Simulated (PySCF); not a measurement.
# SiN: basis, grid and Hamiltonian, part 2 of 2

PySCF 2.14.0; each run moves one setting of the base script, with the edits that it forces. Earlier steps stand in the parts before.

**6. Cartesian functions on**

Edit 4 changes Cartesian functions: off → on.

File input.py:

```python
from pyscf import gto, scf, mp

mol = gto.M(
    atom='Si 0 0 0; N 0 0 1.593',
    basis='lanl2dz',
    ecp={'Si': 'lanl2dz'},
    charge=0,
    spin=1,
    cart=True,
    verbose=4,
)
mf = scf.UHF(mol)
mf = mf.newton()
mf.kernel()
mp.MP2(mf).kernel()
mf.dip_moment()
print('orbital energies (hartree):', [e[max(0, n-3):n+3].round(4) for e, n in zip(mf.mo_energy, mol.nelec)])
```

Launch:

```console
$ OMP_NUM_THREADS=1 python input.py
```

What it wrote:

```text
PySCF version 2.14.0

[INPUT] verbose = 4
[INPUT] num. atoms = 2
[INPUT] num. electrons = 11
[INPUT] charge = 0
[INPUT] spin (= nelec alpha-beta = 2S) = 1
[INPUT] symmetry False subgroup None
[INPUT] Mole.unit = angstrom
[INPUT] Cartesian GTO integrals (6d 10f)
[INPUT] Symbol           X                Y                Z      unit          X                Y                Z       unit  Magmom
[INPUT]  1 Si     0.000000000000   0.000000000000   0.000000000000 AA    0.000000000000   0.000000000000   0.000000000000 Bohr   0.0
[INPUT]  2 N      0.000000000000   0.000000000000   1.593000000000 AA    0.000000000000   0.000000000000   3.010333716432 Bohr   0.0

nuclear repulsion = 9.3012943538983
number of shells = 9
number of NR pGTOs = 37
number of NR cGTOs = 17
basis = lanl2dz
ecp = {'Si': 'lanl2dz'}

******** <class 'pyscf.soscf.newton_ah.SecondOrderUHF'> ********
method = SecondOrderUHF
initial guess = minao
damping factor = 0
level_shift factor = 0
DIIS = <class 'pyscf.scf.diis.CDIIS'>
diis_start_cycle = 1
diis_space = 8
diis_damp = 0
SCF conv_tol = 1e-09
SCF conv_tol_grad = None
SCF max_cycles = 50
direct_scf = True
direct_scf_tol = 1e-13
number electrons alpha = 6  beta = 5
******** <class 'pyscf.scf.uhf.UHF'> Newton solver flags ********
SCF tol = 1e-09
conv_tol_grad = None
max. SCF cycles = 50
direct_scf = True
direct_scf_tol = 1e-13
max_cycle_inner = 12
max_stepsize = 0.05
ah_start_tol = 1e+09
ah_level_shift = 0
ah_conv_tol = 1e-12
ah_lindep = 1e-14
ah_start_cycle = 1
ah_max_cycle = 40
ah_grad_trust_region = 2.5
kf_interval = 4
kf_trust_region = 5
canonicalization = True
Set conv_tol_grad to 3.16228e-05
[... the frontier-level lines of each cycle are left out ...]

Initial guess E= -57.7702819043478  |g|= 0.529831
macro= 0  E= -58.0390315135501  delta_E= -0.26875  |g|= 0.166966  3 KF 18 JK
macro= 1  E= -58.0745553350549  delta_E= -0.0355238  |g|= 0.0378296  3 KF 10 JK
macro= 2  E= -58.0754045231568  delta_E= -0.000849188  |g|= 0.000282708  3 KF 12 JK
macro= 3  E= -58.0754045268096  delta_E= -3.65276e-09  |g|= 3.21402e-05  1 KF 5 JK
macro= 4  E= -58.0754045268096  delta_E= 1.42109e-14  |g|= 5.98886e-06  1 KF 2 JK
Canonicalize SCF orbitals
macro X = 5  E=-58.0754045268096  |g|= 5.98886e-06  total 12 KF 53 JK
converged SCF energy = -58.0754045268096  <S^2> = 1.4292003  2S+1 = 2.5916793

******** <class 'pyscf.mp.ump2.UMP2'> ********
nocc = (np.int64(6), np.int64(5)), nmo = (17, 17)
E(UMP2) = -58.1882454481066  E_corr = -0.112840921297077
E(SCS-UMP2) = -58.1807349851981  E_corr = -0.105330458388589
E_corr(same-spin) = -0.0347061313475806
E_corr(oppo-spin) = -0.0781347899494961
Dipole moment(X, Y, Z, Debye): -0.00000, -0.00000, -0.87737
orbital energies (hartree): [array([-0.5549, -0.5549, -0.4194,  0.0643,  0.0643,  0.1845]), array([-0.4814, -0.3604, -0.3604,  0.0168,  0.0844,  0.0844])]
```

Wall time 0.38 s (1 thread of AMD EPYC 9R45, shared host).

Result: E(SCF) = -58.075405 Eh (no change), 5 macro-iterations, E(MP2) − E(SCF) = -0.11284 Eh, ⟨S²⟩ = 1.429, μ = 0.88 D (of the SCF density).

**7. Pcseg-1 (core potential off)**

Edit 5 changes basis set: lanl2dz → pcseg-1; core potential: on → off. The core potential changes with it: totals don't compare.

File input.py:

```python
from pyscf import gto, scf, mp

mol = gto.M(
    atom='Si 0 0 0; N 0 0 1.593',
    basis='pcseg-1',
    charge=0,
    spin=1,
    verbose=4,
)
mf = scf.UHF(mol)
mf = mf.newton()
mf.kernel()
mp.MP2(mf).kernel()
mf.dip_moment()
print('orbital energies (hartree):', [e[max(0, n-3):n+3].round(4) for e, n in zip(mf.mo_energy, mol.nelec)])
```

Launch:

```console
$ OMP_NUM_THREADS=1 python input.py
```

What it wrote:

```text
PySCF version 2.14.0

[INPUT] verbose = 4
[INPUT] num. atoms = 2
[INPUT] num. electrons = 21
[INPUT] charge = 0
[INPUT] spin (= nelec alpha-beta = 2S) = 1
[INPUT] symmetry False subgroup None
[INPUT] Mole.unit = angstrom
[INPUT] Symbol           X                Y                Z      unit          X                Y                Z       unit  Magmom
[INPUT]  1 Si     0.000000000000   0.000000000000   0.000000000000 AA    0.000000000000   0.000000000000   0.000000000000 Bohr   0.0
[INPUT]  2 N      0.000000000000   0.000000000000   1.593000000000 AA    0.000000000000   0.000000000000   3.010333716432 Bohr   0.0

nuclear repulsion = 32.5545302386441
number of shells = 6
number of NR pGTOs = 69
number of NR cGTOs = 32
basis = pcseg-1
ecp = {}

******** <class 'pyscf.soscf.newton_ah.SecondOrderUHF'> ********
method = SecondOrderUHF
initial guess = minao
damping factor = 0
level_shift factor = 0
DIIS = <class 'pyscf.scf.diis.CDIIS'>
diis_start_cycle = 1
diis_space = 8
diis_damp = 0
SCF conv_tol = 1e-09
SCF conv_tol_grad = None
SCF max_cycles = 50
direct_scf = True
direct_scf_tol = 1e-13
number electrons alpha = 11  beta = 10
******** <class 'pyscf.scf.uhf.UHF'> Newton solver flags ********
SCF tol = 1e-09
conv_tol_grad = None
max. SCF cycles = 50
direct_scf = True
direct_scf_tol = 1e-13
max_cycle_inner = 12
max_stepsize = 0.05
ah_start_tol = 1e+09
ah_level_shift = 0
ah_conv_tol = 1e-12
ah_lindep = 1e-14
ah_start_cycle = 1
ah_max_cycle = 40
ah_grad_trust_region = 2.5
kf_interval = 4
kf_trust_region = 5
canonicalization = True
Set conv_tol_grad to 3.16228e-05
[... the frontier-level lines of each cycle are left out ...]

Initial guess E= -343.117316739481  |g|= 0.31007
macro= 0  E= -343.211274938247  delta_E= -0.0939582  |g|= 0.118033  3 KF 19 JK
macro= 1  E= -343.226821702414  delta_E= -0.0155468  |g|= 0.0520509  4 KF 21 JK
macro= 2  E= -343.227192222352  delta_E= -0.00037052  |g|= 0.000138681  3 KF 13 JK
macro= 3  E= -343.227192222355  delta_E= -3.41061e-12  |g|= 9.71569e-06  1 KF 2 JK
Canonicalize SCF orbitals
macro X = 4  E=-343.227192222355  |g|= 9.71569e-06  total 12 KF 60 JK
converged SCF energy = -343.227192222355  <S^2> = 1.2158159  2S+1 = 2.4214177

******** <class 'pyscf.mp.ump2.UMP2'> ********
nocc = (np.int64(11), np.int64(10)), nmo = (32, 32)
E(UMP2) = -343.43459346562  E_corr = -0.207401243264562
E(SCS-UMP2) = -343.425528447733  E_corr = -0.198336225377796
E_corr(same-spin) = -0.0583214613919366
E_corr(oppo-spin) = -0.149079781872625
Dipole moment(X, Y, Z, Debye): -0.00000,  0.00000, -1.62458
orbital energies (hartree): [array([-0.5092, -0.5092, -0.4328,  0.0568,  0.0568,  0.1483]), array([-0.4789, -0.3617, -0.3617,  0.0259,  0.0782,  0.0782])]
```

It took 0.44 s on 1 thread of AMD EPYC 9R45, shared host.

Outcome: E(SCF) = -343.227192 Eh, 4 macro-iterations, E(MP2) − E(SCF) = -0.20740 Eh, ⟨S²⟩ = 1.216, μ = 1.62 D (of the SCF density).

⟨S²⟩ = 1.22 against 0.75 for a pure state: the determinant is spin-contaminated.

**8. Density fitting weigend**

Edit 6 changes density fitting: none → weigend.

File input.py:

```python
from pyscf import gto, scf, mp

mol = gto.M(
    atom='Si 0 0 0; N 0 0 1.593',
    basis='lanl2dz',
    ecp={'Si': 'lanl2dz'},
    charge=0,
    spin=1,
    verbose=4,
)
mf = scf.UHF(mol)
mf = mf.density_fit(auxbasis='weigend')
mf = mf.newton()
mf.kernel()
mp.MP2(mf).kernel()
mf.dip_moment()
print('orbital energies (hartree):', [e[max(0, n-3):n+3].round(4) for e, n in zip(mf.mo_energy, mol.nelec)])
```

Launch:

```console
$ OMP_NUM_THREADS=1 python input.py
```

What it wrote:

```text
PySCF version 2.14.0

[INPUT] verbose = 4
[INPUT] num. atoms = 2
[INPUT] num. electrons = 11
[INPUT] charge = 0
[INPUT] spin (= nelec alpha-beta = 2S) = 1
[INPUT] symmetry False subgroup None
[INPUT] Mole.unit = angstrom
[INPUT] Symbol           X                Y                Z      unit          X                Y                Z       unit  Magmom
[INPUT]  1 Si     0.000000000000   0.000000000000   0.000000000000 AA    0.000000000000   0.000000000000   0.000000000000 Bohr   0.0
[INPUT]  2 N      0.000000000000   0.000000000000   1.593000000000 AA    0.000000000000   0.000000000000   3.010333716432 Bohr   0.0

nuclear repulsion = 9.3012943538983
number of shells = 9
number of NR pGTOs = 37
number of NR cGTOs = 17
basis = lanl2dz
ecp = {'Si': 'lanl2dz'}

******** <class 'pyscf.soscf.newton_ah.SecondOrderDFUHF'> ********
method = SecondOrderDFUHF
initial guess = minao
damping factor = 0
level_shift factor = 0
DIIS = <class 'pyscf.scf.diis.CDIIS'>
diis_start_cycle = 1
diis_space = 8
diis_damp = 0
SCF conv_tol = 1e-09
SCF conv_tol_grad = None
SCF max_cycles = 50
direct_scf = False
number electrons alpha = 6  beta = 5
******** <class 'pyscf.df.df_jk.DFUHF'> Newton solver flags ********
SCF tol = 1e-09
conv_tol_grad = None
max. SCF cycles = 50
direct_scf = False
max_cycle_inner = 12
max_stepsize = 0.05
ah_start_tol = 1e+09
ah_level_shift = 0
ah_conv_tol = 1e-12
ah_lindep = 1e-14
ah_start_cycle = 1
ah_max_cycle = 40
ah_grad_trust_region = 2.5
kf_interval = 4
kf_trust_region = 5
canonicalization = True
Set conv_tol_grad to 3.16228e-05
******** <class 'pyscf.df.df.DF'> ********
auxbasis = weigend
[... the frontier-level lines of each cycle are left out ...]

Initial guess E= -57.7660574131815  |g|= 0.531053
macro= 0  E= -58.0359489693147  delta_E= -0.269892  |g|= 0.167931  3 KF 18 JK
macro= 1  E= -58.0717591379165  delta_E= -0.0358102  |g|= 0.0341894  3 KF 10 JK
macro= 2  E= -58.0724791380261  delta_E= -0.00072  |g|= 0.000264339  3 KF 12 JK
macro= 3  E= -58.0724791405924  delta_E= -2.56635e-09  |g|= 2.65708e-05  1 KF 5 JK
macro= 4  E= -58.0724791405925  delta_E= -2.84217e-14  |g|= 4.89006e-06  1 KF 2 JK
Canonicalize SCF orbitals
macro X = 5  E=-58.0724791405925  |g|= 4.89006e-06  total 12 KF 53 JK
converged SCF energy = -58.0724791405925  <S^2> = 1.4226985  2S+1 = 2.5866569

******** <class 'pyscf.mp.dfump2.DFUMP2'> ********
nocc = (np.int64(6), np.int64(5)), nmo = (17, 17)
E(DFUMP2) = -58.1854811491845  E_corr = -0.113002008592021
E(SCS-DFUMP2) = -58.1777696184554  E_corr = -0.105290477862912
E_corr(same-spin) = -0.0349753066702071
E_corr(oppo-spin) = -0.0780267019218138
Dipole moment(X, Y, Z, Debye): -0.00000, -0.00000, -0.89746
orbital energies (hartree): [array([-0.5538, -0.5538, -0.4199,  0.0641,  0.0641,  0.1843]), array([-0.4815, -0.3603, -0.3603,  0.017 ,  0.0841,  0.0841])]
```

It took 0.34 s on 1 thread of AMD EPYC 9R45, shared host.

Result: E(SCF) = -58.072479 Eh (+0.0796 eV from the base), 5 macro-iterations, E(MP2) − E(SCF) = -0.11300 Eh, ⟨S²⟩ = 1.423, μ = 0.90 D (of the SCF density).

⟨S²⟩ = 1.42 against 0.75 for a pure state: the determinant is spin-contaminated. The weigend set is made for the Coulomb term alone, and here it fits exchange too.

**9. All runs together**

What follows sums up all 2 parts.

```csv
run,E(SCF) (hartree),from base (eV),cycles,"gap, α spin (eV)",SCF dipole (D),functions,after the SCF
base,-58.075405,0,5 macro,13.16,0.88,17,MP2 correlation -3.071 eV
def2-svp (core potential off),-343.128231,not comparable,6 macro,13.73,1.29,32,MP2 correlation -5.604 eV
core potential off (poor choice),-112.901578,not comparable,6 macro,4.23,10.46,17,MP2 correlation -2.441 eV
"ano-rcc-vdzp (core potential off, X2C on)",-343.928968,not comparable,5 macro,13.67,1.74,32,MP2 correlation -5.833 eV
Cartesian functions on,-58.075405,0.0000,5 macro,13.16,0.88,17,MP2 correlation -3.071 eV
pcseg-1 (core potential off),-343.227192,not comparable,4 macro,13.32,1.62,32,MP2 correlation -5.644 eV
density fitting weigend,-58.072479,+0.0796,5 macro,13.17,0.90,17,MP2 correlation -3.075 eV
```

Wall time on 1 thread of AMD EPYC 9R45, shared host, start-up included: base 0.38 s; def2-svp (core potential off) 0.46 s; core potential off (poor choice) 0.39 s; ano-rcc-vdzp (core potential off, X2C on) 0.87 s; Cartesian functions on 0.38 s; pcseg-1 (core potential off) 0.44 s; density fitting weigend 0.34 s.

**Reading.** The SCF energy stays the same, to the digits that matter, with Cartesian functions on. The basis has no d shells, so the Cartesian switch can't act. Rows marked «poor choice» come from settings spoiled on purpose.
